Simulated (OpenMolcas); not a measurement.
**A workflow on triplet NClO**

We compute a single-point energy (ROHF/STO-3G), then a single-point energy (FCI/STO-3G) of triplet NClO. 

Program for the calculation: OpenMolcas 26.06.

2 further runs of the same task are left out: 1 for a known fault of the program, 1 set aside as unsound or not needed.

## 1. The structure to begin with

The species is NClO (3 atoms), meant as a triplet with charge 0. SMILES of the parent species: `O=NCl`. The shape is that of a PBE0-D4/def2-TZVP optimisation. That shape belongs to the parent species and isn't relaxed for this state.

Bond lengths: O1–N2 1.127 Å, N2–Cl3 1.944 Å. Angles: O1–N2–Cl3 113.9°.

## 2. A single-point energy at ROHF/STO-3G (run 1)

step1.input reads:

```
&GATEWAY
BasLib=$CurrDir
Coord
3
angstrom
O        1.000080      -0.338330       0.513880
N        0.052050      -0.599550      -0.035840
Cl      -1.052130       0.937900      -0.478040
Basis=STO-3G
Group=NoSym
&SEWARD
&SCF
UHF
Spin=3
PrOrbitals=1 1
&RASSCF
FileOrb=$Project.UnaOrb
Spin=3
Nactel=2 0 0
Inactive=15
Ras2=2
OutOrbitals=Canonical
OrbListing=Nothing
```

The basis set STO-3G is read from a file made from the Basis Set Exchange's data (not shown).

On the command line:

```bash
$ export MOLCAS_MEM=1860
$ pymolcas step1.input > step1.log
```

Log:

```text
--- Start Module: gateway ---
[...]
--- Stop Module: gateway /rc=_RC_ALL_IS_WELL_ ---
[...]
      Basis functions           19
[...]
--- Start Module: scf ---
[...]
       Convergence after  21 Iterations
[...]
::    Total SCF energy                               -582.0323394623
[...]
      Total spin, S                                     1.0356928585
[...]
--- Stop Module: scf /rc=_RC_ALL_IS_WELL_ ---
--- Start Module: rasscf ---
[...]
      Number of active orbitals                  2
[...]
      Spin quantum number                      1.0
[...]
      Active orbitals                            2
[...]
      Number of CSFs                             1
[...]
      Number of root(s) required                 1
[...]
      Convergence after 16 iterations
[...]
      printout of CI-coefficients larger than  0.05 for root  1
      energy=    -582.019250
      conf/sym  11     Coeff  Weight
             1  uu   1.00000 1.00000
      Natural orbitals and occupation numbers for root  1
      sym 1:   1.000000   1.000000
      ************************************************************************************************************************
      *                                                    Final results                                                     *
[...]
::    RASSCF root number  1 Total energy:   -582.01924955
[...]
      Total electronic charge=   32.000000
      Total            charge=   -0.000000
[...]
      Dipole Moment (debye):
      Origin of the operator (angstrom)=   -0.3089    0.2923   -0.1385
                   X=  4.8546E-01               Y= -3.7346E-01               Z=  2.2695E-01           Total=  6.5318E-01
      Quadrupole Moment (debye*angstrom):
[...]
--- Stop Module: rasscf /rc=_RC_ALL_IS_WELL_ ---
[...]
```

It took 2.7 s on 1 thread of Arm Neoverse V1, shared host; peak memory 0.37 GiB.

## 3. A single-point energy at FCI/STO-3G (run 2)

step2.inp reads:

```
* ClNO full CI

&GATEWAY
 BasLib
 $CurrDir
 Coord
 3
 angstrom
 O        1.000080      -0.338330       0.513880
 N        0.052050      -0.599550      -0.035840
 Cl      -1.052130       0.937900      -0.478040
 Basis
 STO-3G
 Group
 NoSym

&SEWARD

&RASSCF
 FileOrb
 $CurrDir/step1.RasOrb
 Spin
 3
 Nactel
 18 0 0
 Inactive
 7
 Ras2
 12
 CIRoot
 3 3 1
 OrbListing
 Nothing
 CIOnly
```

The basis set STO-3G is read from a file made from the Basis Set Exchange's data (not shown).

On the command line:

```bash
$ export MOLCAS_MEM=1860
$ pymolcas step2.inp > step2.log
```

Log:

```text
--- Start Module: gateway ---
[...]
--- Stop Module: gateway /rc=_RC_ALL_IS_WELL_ ---
--- Start Module: seward ---
[...]
      Basis functions           19
--- Stop Module: seward /rc=_RC_ALL_IS_WELL_ ---
--- Start Module: rasscf ---
[...]
      Number of active orbitals                 12
[...]
      Spin quantum number                      1.0
[...]
      Active orbitals                           12
[...]
      Number of CSFs                         23166
[...]
      Number of root(s) required                 3
[...]
      printout of CI-coefficients larger than  0.05 for root  1
      energy=    -582.153614
      conf/sym  111111111111     Coeff  Weight
             1  22222222uu00   0.95304 0.90828
           195  22222u22duu0  -0.05286 0.00279
           489  2222u222duu0  -0.08877 0.00788
           492  2222u222udu0  -0.05508 0.00303
           504  2222u222uud0   0.07486 0.00560
          2059  2222ud222uu0  -0.05874 0.00345
[...]
      Natural orbitals and occupation numbers for root  1
      sym 1:   1.997355   1.999416   1.986967   1.972579   1.927151   1.966500   1.998258   1.998711   1.013069   1.027163
               0.087052   0.025780
      Natural orbitals and occupation numbers for root  2
      sym 1:   1.997604   1.999835   1.988130   1.915718   1.968902   1.975632   1.980600   1.999263   1.034325   0.113489
               1.000218   0.026284
      Natural orbitals and occupation numbers for root  3
      sym 1:   1.998137   1.999749   1.994740   1.971740   1.925928   1.975350   1.999618   1.007919   1.987401   1.027326
               0.086174   0.025917
[...]
::    RASSCF root number  1 Total energy:   -582.15361419
::    RASSCF root number  2 Total energy:   -582.10087856
::    RASSCF root number  3 Total energy:   -582.08051274
[...]
      Total electronic charge=   32.000000
      Total            charge=   -0.000000
[...]
      Dipole Moment (debye):
      Origin of the operator (angstrom)=   -0.3089    0.2923   -0.1385
                   X= -4.5824E-01               Y=  8.9183E-01               Z= -1.5622E-01           Total=  1.0148E+00
      Quadrupole Moment (debye*angstrom):
[...]
--- Stop Module: rasscf /rc=_RC_ALL_IS_WELL_ ---
[...]
```

Run time: 16 s. Hardware: 1 thread of Arm Neoverse V1, shared host; peak memory 0.37 GiB.

The roots found:

| excited state | energy (eV) |
| --- | --- |
| 1 | 1.435 |
| 2 | 1.989 |

## 4. What came out

| quantity | value |
| --- | --- |
| run 1, ROHF/STO-3G: total energy | -582.01925 Eh |
| run 1, ROHF/STO-3G: dipole moment | 0.65 D |
| run 2, FCI/STO-3G: total energy | -582.15361 Eh |
| run 2, FCI/STO-3G: lowest excitation energy within this active space | 1.44 eV |

**Reading.** Excitation energies in a minimal basis are rough.
